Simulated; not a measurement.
We consider CsCl-type CsAu, described by PBEsol (plane waves, PAW).

Run with plane-wave cutoff 520 eV, 8×8×8 k mesh, Fermi–Dirac smearing 0.01 eV, scalar-relativistic PAW data made under PBE.

Cell (measured lattice):

AuCs is taken in the cubic space group Pm-3m (No. 221), the CsCl type structure, Pearson symbol cP2. Cell: a = 4.2580 Å, b = 4.2580 Å, c = 4.2580 Å, α = 90.00°, β = 90.00°, γ = 90.00°. Au on 1a is coordinated by 8 Cs at 3.688 Å (cubic). Cs on 1b has 8 Au at 3.688 Å and 6 Cs at 4.258 Å. (Neighbours: up to the widest gap in distance over summed covalent radii, below 1.35, at either atom.)

**Question.** What does this level give for the band gap, smallest direct gap on the k points sampled and Γ–Γ gap?

**Answer.** 
- band gap = 0.89 eV
- smallest direct gap on the k points sampled = 1.53 eV
- Γ–Γ gap = 6.09 eV

Note: cell and atoms aren't relaxed at this level (pressure -0.9 GPa).

Spin–orbit coupling is not included; with these elements it can move the gap by several tenths of an eV or more.

The computed numbers hold no vibrational or temperature effects.

Computing time: very roughly 7 core-seconds.

The program is an electronic-structure code.
